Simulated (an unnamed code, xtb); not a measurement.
Stretching the P1–H2 bond in PH3 (SMILES P) (multiplicity 1 held, fragments rigid). Energies count from the point at 1.419 Å.
Geometry at that point (charge 0, multiplicity 1):
```csv
atom,x (Å),y (Å),z (Å)
P,-0.0010,0.0001,0.1282
H,-0.4809,1.0879,-0.6459
H,1.1907,-0.1237,-0.6315
H,-0.6944,-0.9657,-0.6460
```

R- and RO- levels are restricted; in cc, def2 and unpolarised 6-31G sets they are followed outwards from rest. Unrestricted levels (U-) break spin symmetry where that is lower. Levels need not reach the same state.

Frozen-core correlation.

The values were computed with the unnamed code; xtb for the GFN methods. Values without a source in brackets are computed. The GFN methods have no spin term and hold the electronic entropy of 300 K.

Task: One of these levels gives 342.5 kJ/mol for the energy at R = 4.540 Å. Which one is it?
A) GFN2-xTB
B) R-HF/cc-pV(D+d)Z
C) U-CCSD/cc-pV(D+d)Z
D) R-MP2/cc-pV(D+d)Z

Result: C, U-CCSD/cc-pV(D+d)Z. The others give 405.7 (GFN2-xTB), 721.8 (R-HF/cc-pV(D+d)Z), 456.7 (R-MP2/cc-pV(D+d)Z)

Doubts at one or more of the structures used: a restricted determinant that unrestricted orbitals would lower (R-HF/cc-pV(D+d)Z, R-MP2/cc-pV(D+d)Z); a spin-contaminated determinant (U-CCSD/cc-pV(D+d)Z).
